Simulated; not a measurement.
## CsCl-type TlCl

Computed with PBE0 (plane waves, PAW).

Settings: plane-wave cutoff 500 eV, 6×6×6 k mesh, gaussian smearing 0.02 eV, scalar-relativistic PAW data made under PBE.

Cell: relaxed with r²SCAN: a = b = c = 3.8390 Å, α = β = γ = 90.00°.

```json
{
 "band_gap": "3.49 eV (on the SCF k mesh)"
}
```

Note: cell and atoms aren't relaxed at this level (pressure 0.7 GPa).

Spin–orbit coupling is not included; with these elements it can move the gap by several tenths of an eV or more.

Static lattice: no zero-point or thermal effects.

It cost very roughly 120 core-seconds of CPU time.

The program is a code for electronic structure.
